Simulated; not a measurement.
Reaction (substitution at a C–S bond): `CCC(=O)S` + `CCO` → `CCOC(=O)CC` + H₂S

Computed with an electronic-structure code on PBE0-D4/def2-TZVP structures; ΔE is electronic, products minus reactants. CCSD(T)/CBS adds triple-zeta CCSD(T) − MP2 to the extrapolated MP2 energy (def2 sets, frozen cores). This one scheme is used for every species. DFT in def2-TZVPP. One conformer a species, not always the lowest.

`CCC(=O)S`:

Cartesian coordinates in Å:
```
C -1.487 0.143 -0.420
C -0.177 0.565 0.211
C 0.906 -0.476 0.070
O 0.771 -1.531 -0.479
S 2.452 0.032 0.821
H -1.365 -0.049 -1.486
H -1.863 -0.774 0.036
H -2.238 0.924 -0.293
H -0.293 0.774 1.280
H 0.202 1.493 -0.230
H 3.092 -1.100 0.490
```

`CCO`:

Cartesian coordinates in Å:
```
C 0.135 -0.867 -0.254
C -0.239 0.397 0.490
O 0.459 1.534 0.026
H -0.386 -1.732 0.164
H 1.210 -1.046 -0.192
H -0.139 -0.796 -1.312
H 0.023 0.305 1.547
H -1.325 0.558 0.440
H 0.264 1.646 -0.908
```

`CCOC(=O)CC`:

```xyz
17

C     1.781   -0.928    1.804
C     0.739   -1.646    0.980
O     0.461   -0.945   -0.238
C    -0.445    0.040   -0.166
O    -1.025    0.345    0.842
C    -0.630    0.694   -1.508
C    -1.643    1.819   -1.483
H     2.696   -0.780    1.228
H     1.409    0.042    2.136
H     2.026   -1.521    2.688
H    -0.190   -1.766    1.540
H     1.094   -2.626    0.659
H    -0.915   -0.090   -2.217
H     0.353    1.042   -1.840
H    -2.622    1.458   -1.163
H    -1.342    2.602   -0.786
H    -1.747    2.262   -2.475
```

H₂S:

```xyz
3

S    -0.297    0.496    0.223
H     0.811   -0.166    0.589
H    -0.513   -0.330   -0.812
```

CCSD(T)/CBS gives -0.46 eV.

Problem. Another level gave -0.36 eV. Which?
A. CCSD(T)/def2-TZVPP
B. B2PLYP/def2-TZVPP
C. PBE-D4/def2-TZVPP
D. HF/def2-TZVPP

Solution. C. PBE-D4 -0.36, B2PLYP -0.45, CCSD(T)/def2-TZVPP -0.50, HF/def2-TZVPP -0.63 eV.

Largest T1 diagnostic among the species: 0.014.

In def2-TZVPP, CCSD(T) changes the Hartree–Fock value by +0.13 eV (the triples alone add +0.03 eV) and MP2 changes it by +0.18 eV. From PBE to PBE0 (25 % exact exchange), in def2-TZVPP and without D4, ΔE moves by −0.08 eV.

CCSD(T)/CBS has its own doubt, a few kJ/mol and more with outer-core shells, so smaller differences from it don't rank the levels.

Wall-clock times of runs on species here (3 to 17 atoms): PBE-D4/def2-TZVPP single point (4 runs), 0.2 to 8.5 s each on 2 to 4 threads, plus one NVIDIA H100 GPU for one of the runs; PBE0-D4/def2-TZVPP single point (4 runs), 0.25 to 8.5 s each on 2 to 4 threads, plus one NVIDIA H100 GPU for one of the runs; CCSD(T)/def2-TZVPP single point (4 runs), 0.3 s to 2.4 min each on 2 to 4 threads, plus one NVIDIA H100 GPU for one of the runs; PBE0-D4/def2-TZVP vibrational analysis (2 runs), 2.9 to 63 s each on 2 threads. They ran on AMD EPYC 7R13 or Arm Neoverse V2 (where recorded). Some hosts and some GPUs were shared, and the program was a development build.
